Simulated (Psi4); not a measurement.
**C2H5NO (Acetaldoxime): BHLYP/def2-SVP**

What is the energy change on altering one bond length of C2H5NO (Acetaldoxime) at BHLYP/def2-SVP? 

Program for the calculation: Psi4 1.11.

## Step 1: The system as given

C2H5NO: 9 atoms, total charge 0, spin state singlet. As SMILES, `C/C=N/O`. Geometry: relaxed at PBE0-D4/def2-TZVP. This is one conformer, not always the lowest.

Bond lengths: C1–C2 1.484 Å, C2–N3 1.265 Å, N3–O4 1.386 Å, C1–H5 1.094 Å, C1–H6 1.090 Å, C1–H7 1.094 Å, C2–H8 1.092 Å, O4–H9 0.961 Å. Some angles: C1–C2–N3 120.1°, C2–N3–O4 111.8°, C1–C2–H8 119.8°, N3–C2–H8 120.1°, C2–C1–H5 110.7°, C2–C1–H6 110.4°, C2–C1–H7 110.7°, N3–O4–H9 102.9°, H5–C1–H6 109.0°, H5–C1–H7 107.0°.

## Step 2: The energy at BHLYP/def2-SVP

input.json

```json
{
  "schema_name": "qcschema_input",
  "schema_version": 1,
  "molecule": {
    "schema_name": "qcschema_molecule",
    "schema_version": 2,
    "symbols": ["C", "C", "N", "O", "H", "H", "H", "H", "H"],
    "geometry": [-1.88836552, 1.11100778, 1.30043393, -0.30033417, -0.41481378, -0.43573305, 2.08225142, -0.23173711, -0.35507954, 3.23691188, -1.79474849, -2.10995481, -3.0607894, -0.11438512, 2.48291116, -0.70613396, 2.28227893, 2.51331685, -3.17319031, 2.32904965, 0.23275757, -1.19383448, -1.69718193, -1.78422272, 5.00346565, -1.46950773, -1.84441049],
    "molecular_charge": 0,
    "molecular_multiplicity": 1,
    "fix_symmetry": "c1",
    "fix_com": true,
    "fix_orientation": true
  },
  "driver": "energy",
  "model": {
    "method": "bhhlyp",
    "basis": "def2-SVP"
  },
  "keywords": {
    "reference": "rks",
    "puream": true,
    "e_convergence": 1e-09,
    "d_convergence": 1e-08,
    "scf_type": "pk",
    "dft_radial_points": 99,
    "dft_spherical_points": 590
  }
}
```

Launch:

```bash
$ psi4 --qcschema input.json -n 1 --memory 1600MB
```

stdout, cut to the lines that bear on the results:

```text
[...]
  Running in c1 symmetry.
[...]
  Nuclear repulsion =  118.021263546459693
[...]
  Multiplicity = 1
[...]
  Nalpha       = 16
  Nbeta        = 16
[...]
    Number of basis functions: 81
[...]
   @RKS iter   1:  -208.70045779191878   -4.75045e-01   6.61022e-03 DIIS/ADIIS
[...]
   @RKS iter  12:  -208.84877704303008   -2.55795e-13   2.16086e-09 DIIS
[...]
    Orbital Energies [Eh]
    ---------------------
    Doubly Occupied:
       1A    -19.712372     2A    -14.850569     3A    -10.628456
       4A    -10.597812     5A     -1.206963     6A     -0.976299
       7A     -0.823043     8A     -0.646469     9A     -0.614106
      10A     -0.537975    11A     -0.507176    12A     -0.474968
      13A     -0.464967    14A     -0.452261    15A     -0.343277
      16A     -0.311585
[...]
  @RKS Final Energy:  -208.84877704303008
   => Energetics <=
    Nuclear Repulsion Energy =            118.0212635464596929
    One-Electron Energy =                -516.9465786874850437
    Two-Electron Energy =                 204.6642961509043062
    DFT Exchange-Correlation Energy =     -14.5877580529090434
    Empirical Dispersion Energy =           0.0000000000000000
    VV10 Nonlocal Energy =                  0.0000000000000000
    Total Energy =                       -208.8487770430300827
[...]
 Multipole Moments:
 ------------------------------------------------------------------------------------
     Multipole            Electronic (a.u.)      Nuclear  (a.u.)        Total (a.u.)
 ------------------------------------------------------------------------------------
 L = 1.  Multiply by 2.5417464519 to convert [e a0] to [Debye]
 Dipole X            :        -24.4360387           24.2083743           -0.2276644
 Dipole Y            :         10.5560253          -10.4727299            0.0832954
 Dipole Z            :         12.6784181          -12.5766376            0.1017805
 Magnitude           :                                                    0.2629229
[...]
```

The result, in JSON:

```text
{
 "driver": "energy",
 "model": {
  "method": "bhhlyp",
  "basis": "def2-SVP"
 },
 "success": true,
 "return_result": -208.84877704303008,
 "properties": {
  "calcinfo_nbasis": 81,
  "calcinfo_nmo": 81,
  "calcinfo_nalpha": 16,
  "calcinfo_nbeta": 16,
  "calcinfo_natom": 9,
  "nuclear_repulsion_energy": 118.02126354645969,
  "return_energy": -208.84877704303008,
  "scf_one_electron_energy": -516.946578687485,
  "scf_two_electron_energy": 204.6642961509043,
  "scf_xc_energy": -14.587758052909043,
  "scf_dipole_moment": [-0.2276643931814739, 0.08329539646261708, 0.10178049985869997],
  "scf_total_energy": -208.84877704303008,
  "scf_iterations": 12
 }
}
```

Wall time 10 s (1 thread of AMD EPYC 9R45 (Zen 5), shared host); peak memory 0.79 GiB.

## Step 3: The distorted shape, same level

job.json

```json
{
  "schema_name": "qcschema_input",
  "schema_version": 1,
  "molecule": {
    "schema_name": "qcschema_molecule",
    "schema_version": 2,
    "symbols": ["C", "C", "N", "O", "H", "H", "H", "H", "H"],
    "geometry": [-2.47949642, 0.52535709, 0.69397735, -0.89146507, -1.00046447, -1.04218963, 1.49112052, -0.81738781, -0.96153612, 2.64578098, -2.38039918, -2.71641138, -3.6519203, -0.70003581, 1.87645458, -0.70613396, 2.28227893, 2.51331685, -3.76432121, 1.74339896, -0.37369901, -1.78496538, -2.28283262, -2.39067929, 4.41233476, -2.05515842, -2.45086707],
    "molecular_charge": 0,
    "molecular_multiplicity": 1,
    "fix_symmetry": "c1",
    "fix_com": true,
    "fix_orientation": true
  },
  "driver": "energy",
  "model": {
    "method": "bhhlyp",
    "basis": "def2-SVP"
  },
  "keywords": {
    "puream": true,
    "e_convergence": 1e-09,
    "d_convergence": 1e-08,
    "scf_type": "pk",
    "dft_radial_points": 99,
    "dft_spherical_points": 590,
    "scf_properties": ["LOWDIN_CHARGES", "QUADRUPOLE", "MULLIKEN_CHARGES"]
  }
}
```

Launch:

```bash
$ psi4 --qcschema job.json -n 1 --memory 1600MB
```

stdout, cut to the lines that bear on the results:

```text
[...]
  Running in c1 symmetry.
[...]
  Nuclear repulsion =  116.460086707361341
[...]
  Multiplicity = 1
[...]
  Nalpha       = 16
  Nbeta        = 16
[...]
    Number of basis functions: 81
[...]
   @RKS iter   1:  -208.59686934772509   -5.70836e-01   6.73188e-03 DIIS/ADIIS
[...]
   @RKS iter  12:  -208.76761865835081   -1.08002e-12   4.98437e-09 DIIS
[...]
  @RKS Final Energy:  -208.76761865835081
   => Energetics <=
    Nuclear Repulsion Energy =            116.4600867073613415
    One-Electron Energy =                -513.7512882762341633
    Two-Electron Energy =                 203.0406765681031800
    DFT Exchange-Correlation Energy =     -14.5170936575812117
    Empirical Dispersion Energy =           0.0000000000000000
    VV10 Nonlocal Energy =                  0.0000000000000000
    Total Energy =                       -208.7676186583508127
[...]
 Multipole Moments:
 ------------------------------------------------------------------------------------
     Multipole            Electronic (a.u.)      Nuclear  (a.u.)        Total (a.u.)
 ------------------------------------------------------------------------------------
 L = 1.  Multiply by 2.5417464519 to convert [e a0] to [Debye]
 Dipole X            :         -6.1474302            5.8833165           -0.2641138
 Dipole Y            :         28.5977638          -28.6279014           -0.0301375
 Dipole Z            :         31.3572236          -31.3767915           -0.0195679
 Magnitude           :                                                    0.2665469
 L = 2.  Multiply by 1.3450342976 to convert [e a0^2] to [Debye ang]
 Quadrupole XX       :       -177.2811898          163.8810743          -13.4001155
 Quadrupole XY       :         71.9267490          -71.9914396           -0.0646906
[...]
  Mulliken Charges: (a.u.)
   Center  Symbol    Alpha    Beta     Spin     Total
       1     C     3.03859  3.03859  0.00000 -0.07719
       2     C     3.00376  3.00376  0.00000 -0.00752
       3     N     3.52697  3.52697  0.00000 -0.05395
       4     O     4.13014  4.13014  0.00000 -0.26027
       5     H     0.47126  0.47126  0.00000  0.05748
       6     H     0.47305  0.47305  0.00000  0.05390
       7     H     0.47127  0.47127  0.00000  0.05746
       8     H     0.48037  0.48037  0.00000  0.03927
       9     H     0.40459  0.40459  0.00000  0.19081
   Total alpha = 16.00000, Total beta = 16.00000, Total charge = -0.00000
[...]
```

The result, in JSON:

```text
{
 "driver": "energy",
 "model": {
  "method": "bhhlyp",
  "basis": "def2-SVP"
 },
 "success": true,
 "return_result": -208.7676186583508,
 "properties": {
  "calcinfo_nbasis": 81,
  "calcinfo_nmo": 81,
  "calcinfo_nalpha": 16,
  "calcinfo_nbeta": 16,
  "calcinfo_natom": 9,
  "nuclear_repulsion_energy": 116.46008670736134,
  "return_energy": -208.7676186583508,
  "scf_one_electron_energy": -513.7512882762342,
  "scf_two_electron_energy": 203.04067656810318,
  "scf_xc_energy": -14.517093657581212,
  "scf_dipole_moment": [-0.26411377894465726, -0.030137532867851036, -0.019567881782105445],
  "scf_total_energy": -208.7676186583508,
  "scf_iterations": 12
 }
}
```

It took 9.9 s on 1 thread of AMD EPYC 9R45 (Zen 5), shared host; peak memory 0.8 GiB.

## Step 4: Outcome

Level: BHLYP/def2-SVP.

```
                                                         quantity          value
                                        first shape: total energy  -208.84878 Eh
                                       first shape: dipole moment         0.67 D
                                         first shape: HOMO energy       -8.48 eV
                                         first shape: LUMO energy        1.65 eV
                                       first shape: HOMO–LUMO gap       10.12 eV
                                    distorted shape: total energy  -208.76762 Eh
                                   distorted shape: dipole moment         0.68 D
                                     distorted shape: HOMO energy       -8.56 eV
                                     distorted shape: LUMO energy        1.00 eV
                                   distorted shape: HOMO–LUMO gap        9.57 eV
energy change with the C1–H6 bond stretched from 1.090 to 1.635 Å       2.208 eV
```

**Reading.** With the C1–H6 bond stretched from 1.090 to 1.635 Å the energy rises by 2.21 eV (213 kJ/mol). The first shape isn't relaxed at this level, so the change isn't measured from a minimum. Mulliken charges (distorted shape) run from -0.26 on O4 to +0.19 on H9; they depend strongly on the basis.
